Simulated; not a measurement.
**One shape, several levels: triplet CH4Si**

Aim: a comparison of 6 runs (U-wB97M-V/STO-3G, UB2PLYP/STO-3G, UBLYP/STO-3G, UCAM-B3LYP/STO-3G, UPBE/STO-3G, RPA@PBE/STO-3G) of triplet CH4Si. 

The calculation is run with an electronic-structure code.

47 further runs of the same task are left out: 47 set aside as unsound or not needed.

### Step 1. The molecule

CH4Si: 6 atoms, total charge 0, spin state triplet. SMILES of the parent species: `C[SiH]`. The coordinates come from a PBE0-D4/def2-TZVP relaxation. That shape belongs to the parent species and isn't relaxed for this state.

Bond lengths: C1–Si2 1.892 Å, C1–H3 1.098 Å, C1–H4 1.091 Å, C1–H5 1.098 Å, Si2–H6 1.531 Å. Angles: C1–Si2–H6 94.2°, Si2–C1–H3 109.7°, Si2–C1–H4 113.8°, Si2–C1–H5 109.5°, H3–C1–H4 109.0°, H3–C1–H5 105.5°, H4–C1–H5 109.0°.

### Step 2. The energy at U-wB97M-V/STO-3G (run 1)

in.yaml

```yaml
crystal:
  periodic: [false, false, false]
  atoms:
    - {symbol: C, position_ang: [-0.093500, -0.366000, -0.370300]}
    - {symbol: Si, position_ang: [0.917300, 0.209800, 1.122300]}
    - {symbol: H, position_ang: [-1.156900, -0.410100, -0.102200]}
    - {symbol: H, position_ang: [0.215000, -1.335600, -0.763000]}
    - {symbol: H, position_ang: [-0.024000, 0.382000, -1.170800]}
    - {symbol: H, position_ang: [0.142200, 1.520000, 1.284000]}
basis:
  gaussian:
    orbitals: STO-3G
magnetization:
  spin_polarized: true
  initial_magnetization: 2
hamiltonian:
  xc: {name: wB97M-V}
accuracy: high
```

The run is started by

```console
$ dft run in.yaml --threads 1 --pin off --max-ram 2610MiB --events-out events.jsonl --progress --plain --runs-dir runs
```

What it wrote:

```text
Warning: RAYON_NUM_THREADS=1 ignored (pool sized by the plan → 1); use --threads N
Functional definition: wB97M-V
  name "wB97M-V"
  parameter omega = 0.3/bohr
  parameter cx = 0.15
  parameter cx01 = 1.007
  parameter cx10 = 0.259
  parameter css00 = 0.443
  parameter css04 = -1.437
  parameter css10 = -4.535
  parameter css20 = -3.390
  parameter css43 = 4.278
  parameter cos00 = 1.000
  parameter cos10 = 1.358
  parameter cos20 = 2.924
  parameter cos21 = -8.812
  parameter cos60 = -1.390
  parameter cos61 = 9.142
  parameter b = 6.0
  parameter c = 0.01
  gx(w, u) = 1 - cx + cx01*u + cx10*w
  gss(w, u) = css00 + css04*u^4 + css10*w + css20*w^2 + css43*w^4*u^3
  gos(w, u) = cos00 + cos10*w + (cos20 + cos21*u)*w^2 + (cos60 + cos61*u)*w^6
  exchange = spin_sum(e_x_unif_sr(omega)*gx(b97_w, b97_u_x)) + cx*exact_x_sr(omega) + exact_x_lr(omega)
  correlation = spin_sum(e_c_pw_mod_same_spin*gss(b97_w, b97_u_same))
      + integral(e_c_pw_mod_opposite_spin*gos(b97_w_opposite, b97_u_opposite)) + vv10(b, c)
311 factors; integrals over basis functions are off by at most 1.2e-8 eV
147 factors; integrals over basis functions are off by at most 8.7e-10 eV
mean field evaluation 1: about -8871.2541 eV, gradient 4.1e0 eV
mean field evaluation 2: about -8871.5043 eV, gradient 1.5e0 eV
mean field evaluation 4: about -8871.5549 eV, gradient 2.1e-1 eV
mean field evaluation 8: about -8871.5179 eV, gradient 9.3e-3 eV
mean field evaluation 16: about -8871.5179 eV, gradient 3.1e-6 eV
mean field -8871.51789809 eV, -326.0222694239 hartree, gradient 1.7e-8 eV, S^2 2.000340; 0 other end points of the search recorded, 0 dependent functions left out
reference -8871.51790061 eV, -326.0222695166 hartree; 13, 11 occupied and 5, 7 virtual orbitals, 311 factors
Total energy: -8871.51790061 eV, -326.0222695166 hartree
```

It took 20 s on 1 thread of Arm Neoverse V2, shared host; peak memory 0.5 GiB.

### Step 3. A single-point energy at UB2PLYP/STO-3G (run 2)

job.yaml

```yaml
crystal:
  periodic: [false, false, false]
  atoms:
    - {symbol: C, position_ang: [-0.093500, -0.366000, -0.370300]}
    - {symbol: Si, position_ang: [0.917300, 0.209800, 1.122300]}
    - {symbol: H, position_ang: [-1.156900, -0.410100, -0.102200]}
    - {symbol: H, position_ang: [0.215000, -1.335600, -0.763000]}
    - {symbol: H, position_ang: [-0.024000, 0.382000, -1.170800]}
    - {symbol: H, position_ang: [0.142200, 1.520000, 1.284000]}
basis:
  gaussian:
    orbitals: STO-3G
magnetization:
  spin_polarized: true
  initial_magnetization: 2
hamiltonian:
  xc: {name: B2PLYP}
correlation:
  frozen_orbitals: {C: 1, H: 0, Si: 5}
accuracy: high
```

The run is started by

```console
$ dft run job.yaml --threads 1 --pin off --max-ram 2610MiB --events-out events.jsonl --progress --plain --runs-dir runs
```

What it wrote (excerpt; [...] marks lines left out):

```text
Warning: RAYON_NUM_THREADS=1 ignored (pool sized by the plan → 1); use --threads N
Functional definition: B2PLYP
  name "B2PLYP"
[...]
311 factors; integrals over basis functions are off by at most 1.2e-8 eV
[...]
mean field -8864.85980351 eV, -325.7775889614 hartree, gradient 3.2e-8 eV, S^2 2.000364; 0 other end points of the search recorded, 0 dependent functions left out
6 core orbitals not correlated: weight in the atoms' cores, before any rotation towards them, 1.000 or more for the frozen orbitals, at most 0.000 for the correlated occupied ones
reference -8864.85982134 eV, -325.7775896164 hartree; 7, 5 occupied and 5, 7 virtual orbitals, 311 factors
second order -2.63217867 eV of doubles, -0.00000000 eV of singles
Total energy: -8865.57050958 eV, -325.8037069275 hartree
```

It took 1.6 s on 1 thread of Arm Neoverse V2, shared host; peak memory 0.13 GiB.

Runs 3 to 5 aren't shown in full; the table further down has their settings and results.

### Step 4. A single-point energy at RPA@PBE/STO-3G (run 6)

Edit job.yaml of step 3 so:

```diff
@@ -16,4 +16,5 @@
 hamiltonian:
-  xc: {name: B2PLYP}
+  xc: pbe
 correlation:
+  method: rpa
   frozen_orbitals: {C: 1, H: 0, Si: 5}
```

The run is started by

```console
$ dft run job.yaml --threads 1 --pin off --max-ram 2610MiB --events-out events.jsonl --progress --plain --runs-dir runs
```

What it wrote:

```text
Warning: RAYON_NUM_THREADS=1 ignored (pool sized by the plan → 1); use --threads N
Functional definition: PBE
  name "PBE"
  parameter kappa = 0.804
  parameter beta = 0.06672455060314922
  exchange = pbe_x(kappa = kappa, mu = beta*pi^2/3)
  correlation = pbe_c(beta = beta)
311 factors; integrals over basis functions are off by at most 1.2e-8 eV
mean field evaluation 1: about -8865.0587 eV, gradient 7.2e0 eV
mean field evaluation 2: about -8865.0079 eV, gradient 7.2e0 eV
mean field evaluation 4: about -8865.3799 eV, gradient 1.1e0 eV
mean field evaluation 8: about -8865.3882 eV, gradient 1.1e-2 eV
mean field evaluation 16: about -8865.3882 eV, gradient 4.5e-7 eV
mean field -8865.38823799 eV, -325.7970085701 hartree, gradient 2.5e-8 eV, S^2 2.001202; 0 other end points of the search recorded, 0 dependent functions left out
6 core orbitals not correlated: weight in the atoms' cores, before any rotation towards them, 0.999 or more for the frozen orbitals, at most 0.000 for the correlated occupied ones
reference -8849.32709878 eV, -325.2067725907 hartree; 7, 5 occupied and 5, 7 virtual orbitals, 311 factors
Total energy: -8853.94869696 eV, -325.3766131913 hartree
```

It took 1.7 s on 1 thread of Arm Neoverse V2, shared host; peak memory 0.13 GiB.

### Step 5. All runs side by side

| run | level | frozen core orbitals | energy (Eh) | ⟨S²⟩ | wall time |
| --- | --- | --- | --- | --- | --- |
| 1 | U-wB97M-V/STO-3G | – | -326.022270 | 2.000 | 20 s |
| 2 | UB2PLYP/STO-3G | 6 | -325.803707 | 2.000 | 1.6 s |
| 3 | UBLYP/STO-3G | – | -325.949782 | 2.001 | 1.4 s |
| 4 | UCAM-B3LYP/STO-3G | – | -325.972115 | 2.000 | 1.9 s |
| 5 | UPBE/STO-3G | – | -325.797009 | 2.001 | 1.4 s |
| 6 | RPA@PBE/STO-3G | 6 | -325.376613 | 2.001 | 1.7 s |

### Step 6. Outcome

| quantity | value |
| --- | --- |
| run 6: total energy | -325.37661 Eh |
| run 6: RPA correlation energy (valence) | -169.8 mEh |
| run 6: ⟨S²⟩ of the reference determinant | 2.001 |

In words: Totals of different functionals can't be ranked against each other. In runs 1, 2, 3, 4, 5, 6 the basis is minimal, so the values are rough. All runs together took 28 s, the longest 20 s.
